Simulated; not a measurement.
Breaking the Na1–Na2 bond in Na2 (multiplicity 1 held). Energies count from the point at 3.056 Å.


Restricted levels (R-, RO-) in cc, def2 and unpolarised 6-31G sets keep to the state of the molecule at rest. Full CI gives the lowest state of the spin. Curves can end on different states.

Frozen-core correlation.

Run with an electronic-structure code (Gaussian orbitals).

Question: What is the computed energy at R = 12.222 Å (R-MP2/def2-SVP)?

Answer: 12.0 kcal/mol

Question: What is the computed energy at R = 12.222 Å (FCI/def2-SVP)?

Answer: 15.2 kcal/mol

Doubts at one or more of the structures used: a restricted determinant that unrestricted orbitals would lower (R-MP2/def2-SVP); the program's own flag: above unrestricted (FCI/def2-SVP).

The program is a quantum-chemistry and plane-wave code.
